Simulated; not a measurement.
# What a trial cell of Ir3Os relaxes into

These are results of an electronic-structure code, DFT PBE, scalar-relativistic, plane waves, PAW, not measurements. Cutoff 420 eV, Γ-centred k mesh, Gaussian smearing, no spin polarisation in the final step.

A relaxed cell is given with its space group left out.

```xyz
4
Lattice="0.0000 3.1054 3.1054 3.1054 0.0000 3.1054 3.1054 3.1054 0.0000" Properties=species:S:1:pos:R:3 pbc="T T T"
Os    0.0000    0.0000    0.0000
Ir    3.1054    3.1054    3.1054
Ir    1.5527    1.5527    1.5527
Ir    4.6582    4.6582    4.6582
```

Formation energies are uncorrected and refer to the elements' standard structures at the same level.

**Question.** What space group does it have?

**Answer.** Fm-3m (No. 225). Conventional cell: a = 6.211 Å. Os is coordinated by 8 Ir at 2.69 Å and 6 Ir at 3.11 Å; Ir on Wyckoff site b (1 atom of the primitive cell) has 8 Ir at 2.69 Å and 6 Os at 3.11 Å; Ir on Wyckoff site c (2 atoms of the primitive cell) has 4 Ir at 2.69 Å, 4 Os at 2.69 Å and 6 Ir at 3.11 Å.

**Question.** How far does it lie from the elements in energy?

**Answer.** 0.71 eV/atom.

**Question.** Is it a metal?

**Answer.** Yes, bands cross the Fermi level on the 14×14×14 mesh.

The final run used a 14×14×14 mesh on its 4-atom cell and 0.10 eV smearing. The k mesh leaves about 4 meV/atom of noise in metals. Spin–orbit coupling is left out. The cell came from a trial start, so Ir3Os may not exist in this structure.

Cost: 3 runs of about 0.93 core-minutes in all, on Arm Neoverse V1 (shared hosts).